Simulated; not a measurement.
One start relaxed at several levels (unnamed code in def2-TZVP; correlated levels with the program's default frozen cores; r2SCANh unrestricted, CAM-B3LYP unrestricted, MP2 restricted, CCSD(T) restricted): acetylene, multiplicity 1.

```xyz
4

C     -0.5572     0.0704    -0.2146
C      0.5666    -0.0603     0.1918
H     -1.5531     0.1978    -0.5365
H      1.5437    -0.2079     0.5592
```
Charge 0, spin multiplicity 1.

MP2 started from a stationary point reached with r2SCANh/def2-TZVP; CCSD(T) started from a stationary point reached with r2SCANh/def2-TZVP. Bonds are judged by distance (1.2 times the sum of covalent radii, 1.32 for bridging hydrogen, 1.5 where pieces are held stiffly; atoms across a flat four-ring of two O, N, S or halogen bridges, and doubly bridged s-block atoms, are not joined).

| level | first stationary point | lowering from it (kcal/mol) | final structure | point group | C–C bonds (Å) | C–H bonds (Å) | lowest mode (cm⁻¹) | rough cost (core-s, shared machine) |
|---|---|---|---|---|---|---|---|---|
| r2SCANh | minimum | 0.0 | same bonds | D∞h | 1.196 | 1.062 | 630 | 30 |
| CAM-B3LYP | minimum | 0.0 | same bonds | D∞h | 1.192 | 1.063 | 681 | 20 |
| MP2 | minimum | 0.0 | same bonds | D∞h | 1.212 | 1.064 | 562 | 20 (from a pre-relaxed start) |
| CCSD(T) | minimum | 0.0 | same bonds | D∞h | 1.210 | 1.066 | 556 | 100 (from a pre-relaxed start) |

No other multiplicity that converged ends lower.
r2SCANh, CAM-B3LYP: At the end point <S²> = 0.00.
